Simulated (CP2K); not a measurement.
# C4H4N2 (pyridazine), step by step

We compute a series of 8 runs (HF/cc-pVDZ, UHF/cc-pVDZ) of C4H4N2. The setting varied is the cutoff. 

The calculation is run with CP2K 2026.2.

6 further runs of the same task are left out: 6 set aside as unsound or not needed.

### 1 Starting point

C4H4N2 has 10 atoms, charge 0, and is taken as a singlet. SMILES: `c1ccnnc1`. Geometry: relaxed at GFN2-xTB.

Bond lengths: C1–C2 1.381 Å, C2–C3 1.394 Å, C3–N4 1.319 Å, N4–N5 1.299 Å, C1–C6 1.394 Å, N5–C6 1.318 Å, C1–H7 1.080 Å, C2–H8 1.080 Å, C3–H9 1.081 Å, C6–H10 1.081 Å. Some angles: C1–C2–C3 116.7°, C2–C1–C6 116.7°, C2–C3–N4 122.8°, C3–N4–N5 120.4°, N4–N5–C6 120.4°, C1–C6–N5 122.8°, C1–C2–H8 122.0°, C3–C2–H8 121.2°, C2–C1–H7 122.0°, C6–C1–H7 121.2°. A long bond or contact: C3–C6 2.635 Å.

### 2 Energy and forces at HF/cc-pVDZ (run 1)

Input file molecule.xyz:

```xyz
10

C      0.806100    -0.301230    -0.627040
C      0.096520    -1.010260     0.321630
C     -0.918700    -0.324890     0.987250
N     -1.208690     0.937980     0.742060
N     -0.541480     1.604820    -0.150310
C      0.434480     1.028150    -0.823520
H      1.610980    -0.747110    -1.191890
H      0.311210    -2.045190     0.542440
H     -1.526810    -0.801040     1.743320
H      0.936390     1.658770    -1.543940
```

Input file run.inp:

```
&GLOBAL
 PROJECT run
 RUN_TYPE ENERGY_FORCE
 PRINT_LEVEL MEDIUM
&END GLOBAL
&FORCE_EVAL
 METHOD QUICKSTEP
 &DFT
  BASIS_SET_FILE_NAME ./cc_pvdz.basis
  POTENTIAL_FILE_NAME POTENTIAL
  &QS
   METHOD GAPW
   EPS_DEFAULT 1.0E-10
  &END QS
  &MGRID
   CUTOFF 200
   REL_CUTOFF 50
   NGRIDS 4
  &END MGRID
  &POISSON
   PERIODIC NONE
   POISSON_SOLVER MULTIPOLE
  &END POISSON
  &SCF
   SCF_GUESS ATOMIC
   EPS_SCF 1.0E-06
   MAX_SCF 150
   ADDED_MOS 5
   &DIAGONALIZATION
    ALGORITHM STANDARD
   &END DIAGONALIZATION
   &MIXING
    METHOD DIRECT_P_MIXING
    ALPHA 0.4
   &END MIXING
  &END SCF
  &XC
   &XC_FUNCTIONAL NONE
   &END XC_FUNCTIONAL
   &HF
    FRACTION 1
    &SCREENING
     EPS_SCHWARZ 1.0E-09
    &END SCREENING
    &MEMORY
     MAX_MEMORY 1750
    &END MEMORY
   &END HF
  &END XC
  &PRINT
   &MOMENTS
    PERIODIC F
    REFERENCE COM
    MAX_MOMENT 1
   &END MOMENTS
   &MO ON
    ENERGIES T
    OCCUPATION_NUMBERS T
    NDIGITS 6
    &EACH
     QS_SCF 0
    &END EACH
    ADD_LAST NUMERIC
   &END MO
   &HIRSHFELD OFF
   &END HIRSHFELD
  &END PRINT
 &END DFT
 &SUBSYS
  &CELL
   ABC 10.1 10.7 10.3
   PERIODIC NONE
  &END CELL
  &TOPOLOGY
   COORD_FILE_NAME molecule.xyz
   COORD_FILE_FORMAT XYZ
   &CENTER_COORDINATES
   &END CENTER_COORDINATES
  &END TOPOLOGY
  &KIND C
   BASIS_SET cc-pVDZ
   POTENTIAL ALL
  &END KIND
  &KIND N
   BASIS_SET cc-pVDZ
   POTENTIAL ALL
  &END KIND
  &KIND H
   BASIS_SET cc-pVDZ
   POTENTIAL ALL
  &END KIND
 &END SUBSYS
 &PRINT
  &FORCES ON
  &END FORCES
 &END PRINT
&END FORCE_EVAL
```

On the command line:

```console
$ OMP_NUM_THREADS=2 cp2k.psmp -i run.inp -o run.out
```

What it wrote:

```text
CP2K| version string:                                       CP2K version 2026.2
[...]
 GLOBAL| Method name                                                        CP2K
[...]
 GLOBAL| Run type                                                   ENERGY_FORCE
[...]
 DFT| Spin restricted Kohn-Sham (RKS) calculation                            RKS
 DFT| Multiplicity                                                             1
[...]
 DFT| Charge                                                                   0
[...]
 QS| Method:                                                                GAPW
[...]
 QS| Density cutoff [a.u.]:                                                100.0
[...]
 QS| Relative density cutoff [a.u.]:                                        25.0
[...]
                             - Atoms:                                         10
[...]
                             - Spherical basis functions:                    104
[...]
 Number of electrons:                                                         42
[...]
     1 P_Mix/Diag. 0.40E+00    4.4     0.75529771      -265.3485263287 -2.65E+02
[...]
    18 DIIS/Diag.  0.47E-06    0.2     0.00000055      -262.6710731537 -1.48E-11
  *** SCF run converged in    18 steps ***
[...]
  Overlap energy of the core charge distribution:               0.00001006156918
  Self energy of the core charge distribution:               -217.69203579805162
  Core Hamiltonian energy:                                    -42.39430875969872
  Hartree energy:                                              83.10329853936830
  Exchange-correlation energy:                                  0.00000000000000
  Hartree-Fock Exchange energy:                               -35.38925744034481
[...]
  Dipole moment [Debye]
    X=  0.2343137E+01 Y= -0.3409091E+01 Z= -0.7882272E+00  Total=      4.2111156
  Decoupling Energy:                                               0.0005023704
 ENERGY| Total FORCE_EVAL ( QS ) energy [hartree]           -262.671073153665077
[...]
```

Wall time 34 s (2 threads of Arm Neoverse V1, shared host); peak memory 0.61 GiB.

### 3 The triplet: energy and gradient at UHF/cc-pVDZ (run 2)

molecule.xyz is that of step 2.

Input file job.inp:

```
&GLOBAL
    PROJECT job
    RUN_TYPE ENERGY_FORCE
    PRINT_LEVEL MEDIUM
&END
&FORCE_EVAL
    METHOD QUICKSTEP
    &DFT
        BASIS_SET_FILE_NAME ./cc_pvdz.basis
        POTENTIAL_FILE_NAME POTENTIAL
        CHARGE 0
        MULTIPLICITY 3
        UKS T
        &QS
            METHOD GAPW
            EPS_DEFAULT 1.0E-10
        &END
        &MGRID
            CUTOFF 200
            REL_CUTOFF 50
            NGRIDS 4
        &END
        &POISSON
            PERIODIC NONE
            POISSON_SOLVER MULTIPOLE
        &END
        &SCF
            SCF_GUESS ATOMIC
            EPS_SCF 1.0E-06
            MAX_SCF 40
            &OT ON
                MINIMIZER CG
                PRECONDITIONER FULL_SINGLE_INVERSE
            &END
            &OUTER_SCF
                EPS_SCF 1.0E-06
                MAX_SCF 8
            &END
        &END
        &XC
            &XC_FUNCTIONAL NONE
            &END
            &HF
                FRACTION 1
                &SCREENING
                    EPS_SCHWARZ 1.0E-09
                    SCREEN_ON_INITIAL_P F
                &END
                &INTERACTION_POTENTIAL
                    POTENTIAL_TYPE COULOMB
                &END
                &MEMORY
                    MAX_MEMORY 1750
                &END
            &END
        &END
        &PRINT
            &MOMENTS
                PERIODIC F
                REFERENCE COM
                MAX_MOMENT 1
            &END
            &MO_CUBES
                NLUMO 5
                NHOMO -1
                WRITE_CUBE F
            &END
            &HIRSHFELD OFF
            &END
        &END
    &END
    &SUBSYS
        &CELL
            ABC [angstrom] 10.1 10.7 10.3
            PERIODIC NONE
        &END
        &TOPOLOGY
            COORD_FILE_NAME molecule.xyz
            COORD_FILE_FORMAT XYZ
            &CENTER_COORDINATES
            &END
        &END
        &KIND C
            BASIS_SET cc-pVDZ
            POTENTIAL ALL
        &END
        &KIND N
            BASIS_SET cc-pVDZ
            POTENTIAL ALL
        &END
        &KIND H
            BASIS_SET cc-pVDZ
            POTENTIAL ALL
        &END
    &END
    &PRINT
        &FORCES ON
        &END
    &END
&END
```

On the command line:

```console
$ OMP_NUM_THREADS=2 cp2k.psmp -i job.inp -o job.out
```

What it wrote:

```text
CP2K| version string:                                       CP2K version 2026.2
[...]
 GLOBAL| Method name                                                        CP2K
[...]
 GLOBAL| Run type                                                   ENERGY_FORCE
[...]
 DFT| Spin unrestricted (spin-polarized) Kohn-Sham calculation               UKS
 DFT| Multiplicity                                                             3
[...]
 DFT| Charge                                                                   0
[...]
 QS| Method:                                                                GAPW
[...]
 QS| Density cutoff [a.u.]:                                                100.0
[...]
 QS| Relative density cutoff [a.u.]:                                        25.0
[...]
                             - Atoms:                                         10
[...]
                             - Spherical basis functions:                    104
[...]
 Number of electrons:                                                         22
[...]
     1 OT CG       0.80E-01    4.6     0.22857445      -246.0708004038 -2.46E+02
[...]
    35 OT CG       0.63E-01    0.4     0.00000093      -262.5698070330 -1.79E-10
  *** SCF run converged in    35 steps ***
[...]
  Overlap energy of the core charge distribution:               0.00001006156918
  Self energy of the core charge distribution:               -217.69203579805162
  Core Hamiltonian energy:                                    -42.07944878417337
  Hartree energy:                                              82.92684788393086
  Exchange-correlation energy:                                  0.00000000000000
  Hartree-Fock Exchange energy:                               -35.47900655071628
[...]
  Dipole moment [Debye]
    X=  0.6287899E+00 Y= -0.1598200E+01 Z=  0.6292472E-01  Total=      1.7185979
[...]
 HOMO - LUMO gap [eV] :   11.609955
[...]
 ENERGY| Total FORCE_EVAL ( QS ) energy [hartree]           -262.569807033131099
[...]
```

Wall time 1.9 min (2 threads of Arm Neoverse V1, shared host); peak memory 0.62 GiB.

Run 3 isn't shown in full; the table further down has it.

### 4 The triplet: energy and gradient at UHF/cc-pVDZ (run 4)

molecule.xyz is that of step 3.

Input file calc.inp:

```
&GLOBAL
  PROJECT_NAME calc
  RUN_TYPE ENERGY_FORCE
  PRINT_LEVEL MEDIUM
&END GLOBAL

&FORCE_EVAL
  METHOD Quickstep
  &DFT
    BASIS_SET_FILE_NAME ./cc_pvdz.basis
    POTENTIAL_FILE_NAME POTENTIAL
    MULTIPLICITY 3
    UKS T
    &QS
      METHOD GAPW
      EPS_DEFAULT 1.0E-10
    &END QS
    # real-space grids
    &MGRID
      CUTOFF 280
      REL_CUTOFF 50
      NGRIDS 4
    &END MGRID
    &POISSON
      PERIODIC NONE
      POISSON_SOLVER MULTIPOLE
    &END POISSON
    # self-consistent field
    &SCF
      SCF_GUESS ATOMIC
      EPS_SCF 1.0E-06
      MAX_SCF 40
      &OT
        MINIMIZER CG
        PRECONDITIONER FULL_SINGLE_INVERSE
      &END OT
      &OUTER_SCF
        EPS_SCF 1.0E-06
        MAX_SCF 8
      &END OUTER_SCF
    &END SCF
    # exchange and correlation
    &XC
      &XC_FUNCTIONAL NONE
      &END XC_FUNCTIONAL
      # exact exchange
      &HF
        FRACTION 1
        &SCREENING
          EPS_SCHWARZ 1.0E-09
        &END SCREENING
        &MEMORY
          MAX_MEMORY 1750
        &END MEMORY
      &END HF
    &END XC
    &PRINT
      &MOMENTS
        PERIODIC F
        REFERENCE COM
        MAX_MOMENT 1
      &END MOMENTS
      &MO_CUBES
        NLUMO 5
        NHOMO -1
        WRITE_CUBE F
      &END MO_CUBES
      &HIRSHFELD OFF
      &END HIRSHFELD
    &END PRINT
  &END DFT
  &SUBSYS
    # vacuum box
    &CELL
      ABC 10.1 10.7 10.3
      PERIODIC NONE
    &END CELL
    &TOPOLOGY
      COORD_FILE_NAME molecule.xyz
      COORD_FILE_FORMAT XYZ
      &CENTER_COORDINATES
      &END CENTER_COORDINATES
    &END TOPOLOGY
    &KIND C
      BASIS_SET cc-pVDZ
      POTENTIAL ALL
    &END KIND
    &KIND N
      BASIS_SET cc-pVDZ
      POTENTIAL ALL
    &END KIND
    &KIND H
      BASIS_SET cc-pVDZ
      POTENTIAL ALL
    &END KIND
  &END SUBSYS
  &PRINT
    &FORCES ON
    &END FORCES
  &END PRINT
&END FORCE_EVAL
```

On the command line:

```console
$ OMP_NUM_THREADS=2 cp2k.psmp -i calc.inp > calc.out 2>&1
```

What it wrote:

```text
CP2K| version string:                                       CP2K version 2026.2
[...]
 GLOBAL| Method name                                                        CP2K
[...]
 GLOBAL| Run type                                                   ENERGY_FORCE
[...]
 DFT| Spin unrestricted (spin-polarized) Kohn-Sham calculation               UKS
 DFT| Multiplicity                                                             3
[...]
 DFT| Charge                                                                   0
[...]
 QS| Method:                                                                GAPW
[...]
 QS| Density cutoff [a.u.]:                                                140.0
[...]
 QS| Relative density cutoff [a.u.]:                                        25.0
[...]
                             - Atoms:                                         10
[...]
                             - Spherical basis functions:                    104
[...]
 Number of electrons:                                                         22
[...]
     1 OT CG       0.80E-01    4.5     0.22857427      -246.0709570094 -2.46E+02
[...]
    35 OT CG       0.59E-01    0.4     0.00000097      -262.5699495949 -1.77E-10
  *** SCF run converged in    35 steps ***
[...]
  Overlap energy of the core charge distribution:               0.00001006156918
  Self energy of the core charge distribution:               -217.69203579805162
  Core Hamiltonian energy:                                    -42.07945775423357
  Hartree energy:                                              82.92671246960731
  Exchange-correlation energy:                                  0.00000000000000
  Hartree-Fock Exchange energy:                               -35.47900273849181
[...]
  Dipole moment [Debye]
    X=  0.6288064E+00 Y= -0.1598170E+01 Z=  0.6297761E-01  Total=      1.7185784
[...]
 HOMO - LUMO gap [eV] :   11.609941
[...]
 ENERGY| Total FORCE_EVAL ( QS ) energy [hartree]           -262.569949595029414
[...]
```

Run time: 2.3 min. Hardware: 2 threads of Arm Neoverse V1, shared host; peak memory 0.79 GiB.

Runs 5 to 7 aren't shown in full; the table further down has their settings and results.

### 5 The triplet: energy and forces at UHF/cc-pVDZ (run 8)

molecule.xyz is that of step 4.

Input file mol.inp:

```
&GLOBAL
  PROJECT_NAME mol
  RUN_TYPE ENERGY_FORCE
  PRINT_LEVEL MEDIUM
&END GLOBAL
&FORCE_EVAL
  METHOD Quickstep
  &DFT
    BASIS_SET_FILE_NAME ./cc_pvdz.basis
    POTENTIAL_FILE_NAME POTENTIAL
    MULTIPLICITY 3
    SPIN_POLARIZED T
    &QS
      METHOD GAPW
      EPS_DEFAULT 1.0E-10
    &END QS
    # plane-wave cutoff in Ry
    &MGRID
      CUTOFF 550
      REL_CUTOFF 50
      NGRIDS 4
    &END MGRID
    &POISSON
      PERIODIC NONE
      POISSON_SOLVER MULTIPOLE
    &END POISSON
    &SCF
      SCF_GUESS ATOMIC
      EPS_SCF 1.0E-06
      MAX_SCF 40
      &OT
        MINIMIZER CG
        PRECONDITIONER FULL_SINGLE_INVERSE
      &END OT
      &OUTER_SCF
        EPS_SCF 1.0E-06
        MAX_SCF 8
      &END OUTER_SCF
    &END SCF
    # functional
    &XC
      &XC_FUNCTIONAL NONE
      &END XC_FUNCTIONAL
      # exact exchange
      &HF
        FRACTION 1
        &SCREENING
          EPS_SCHWARZ 1.0E-09
        &END SCREENING
        &MEMORY
          MAX_MEMORY 1750
        &END MEMORY
      &END HF
    &END XC
    &PRINT
      &MOMENTS
        PERIODIC F
        REFERENCE COM
        MAX_MOMENT 1
      &END MOMENTS
      &MO_CUBES
        NLUMO 5
        NHOMO -1
        WRITE_CUBE F
      &END MO_CUBES
      &HIRSHFELD OFF
      &END HIRSHFELD
    &END PRINT
  &END DFT
  &SUBSYS
    &CELL
      ABC 10.1 10.7 10.3
      PERIODIC NONE
    &END CELL
    &TOPOLOGY
      COORD_FILE_NAME molecule.xyz
      COORD_FILE_FORMAT XYZ
      &CENTER_COORDINATES
      &END CENTER_COORDINATES
    &END TOPOLOGY
    &KIND C
      BASIS_SET cc-pVDZ
      POTENTIAL ALL
    &END KIND
    &KIND N
      BASIS_SET cc-pVDZ
      POTENTIAL ALL
    &END KIND
    &KIND H
      BASIS_SET cc-pVDZ
      POTENTIAL ALL
    &END KIND
  &END SUBSYS
  &PRINT
    &FORCES ON
    &END FORCES
  &END PRINT
&END FORCE_EVAL
```

On the command line:

```console
$ OMP_NUM_THREADS=2 cp2k.psmp mol.inp > mol.out
```

What it wrote:

```text
CP2K| version string:                                       CP2K version 2026.2
[...]
 GLOBAL| Method name                                                        CP2K
[...]
 GLOBAL| Run type                                                   ENERGY_FORCE
[...]
 DFT| Spin unrestricted (spin-polarized) Kohn-Sham calculation               UKS
 DFT| Multiplicity                                                             3
[...]
 DFT| Charge                                                                   0
[...]
 QS| Method:                                                                GAPW
[...]
 QS| Density cutoff [a.u.]:                                                275.0
[...]
 QS| Relative density cutoff [a.u.]:                                        25.0
[...]
                             - Atoms:                                         10
[...]
                             - Spherical basis functions:                    104
[...]
 Number of electrons:                                                         22
[...]
     1 OT CG       0.80E-01    5.0     0.22857427      -246.0709547143 -2.46E+02
[...]
    35 OT CG       0.58E-01    1.2     0.00000097      -262.5699473935 -1.76E-10
  *** SCF run converged in    35 steps ***
[...]
  Overlap energy of the core charge distribution:               0.00001006156918
  Self energy of the core charge distribution:               -217.69203579805162
  Core Hamiltonian energy:                                    -42.07945775479482
  Hartree energy:                                              82.92671449867571
  Exchange-correlation energy:                                  0.00000000000000
  Hartree-Fock Exchange energy:                               -35.47900263741261
[...]
  Dipole moment [Debye]
    X=  0.6288050E+00 Y= -0.1598168E+01 Z=  0.6297867E-01  Total=      1.7185757
[...]
 HOMO - LUMO gap [eV] :   11.609938
[...]
 ENERGY| Total FORCE_EVAL ( QS ) energy [hartree]           -262.569947393588166
[...]
```

Wall time 5.8 min (2 threads of Arm Neoverse V1, shared host); peak memory 1.5 GiB.

### 6 Overview of the runs

```
run        level  cutoff  iteration cap  partner  energy (Eh)  dipole moment (D)  HOMO energy (eV)  LUMO energy (eV)  wall time
  1   HF/cc-pVDZ     200            150     base  -262.671073               4.21            -10.41              2.64       34 s
  2  UHF/cc-pVDZ     200             40  triplet  -262.569807               1.72             -6.81              1.36    1.9 min
  3   HF/cc-pVDZ     280            150     base  -262.671217               4.21            -10.41              2.64       35 s
  4  UHF/cc-pVDZ     280             40  triplet  -262.569950               1.72             -6.81              1.36    2.3 min
  5   HF/cc-pVDZ     400            150     base  -262.671214               4.21            -10.41              2.64       40 s
  6  UHF/cc-pVDZ     400             40  triplet  -262.569947               1.72             -6.81              1.36      4 min
  7   HF/cc-pVDZ     550            150     base  -262.671214               4.21            -10.41              2.64       44 s
  8  UHF/cc-pVDZ     550             40  triplet  -262.569947               1.72             -6.81              1.36    5.8 min
```

Convergence of the total energy of singlet C4H4N2 with the cutoff, against the last point:

| cutoff | from the last (mEh) | wall time |
| --- | --- | --- |
| 200 Ry | +0.141 | 34 s |
| 280 Ry | -0.002 | 35 s |
| 400 Ry | +0.000 | 40 s |
| 550 Ry | +0.000 | 44 s |

Convergence of the dipole moment of singlet C4H4N2 with the cutoff, against the last point:

```csv
cutoff,from the last (D),wall time
200 Ry,+0.0000,34 s
280 Ry,+0.0000,35 s
400 Ry,+0.0000,40 s
550 Ry,+0.0000,44 s
```

### 7 What came out

```
                                                            quantity          value
                                        triplet, run 8: total energy  -262.56995 Eh
                                       triplet, run 8: dipole moment         1.72 D
                  triplet, run 8: HOMO energy (highest over α and β)       -6.81 eV
                   triplet, run 8: LUMO energy (lowest over α and β)        1.36 eV
                                                triplet, run 8: ⟨S²⟩          2.309
                            triplet, run 8: largest force on an atom     5.109 eV/Å
vertical energy of the triplet above the singlet (run 1, cutoff 200)       2.756 eV
vertical energy of the triplet above the singlet (run 3, cutoff 280)       2.756 eV
vertical energy of the triplet above the singlet (run 5, cutoff 400)       2.756 eV
vertical energy of the triplet above the singlet (run 7, cutoff 550)       2.756 eV
```

In words: For the total energy of singlet C4H4N2 to stay within 0.1 mEh of the last point, 280 Ry is the first point of the series from which all later ones do (35 s against 44 s). Spin contamination of the reference: run 2 ⟨S²⟩ = 2.31, run 4 ⟨S²⟩ = 2.31, run 8 ⟨S²⟩ = 2.31, run 6 ⟨S²⟩ = 2.31. All runs together took 17 min, the longest 5.8 min.
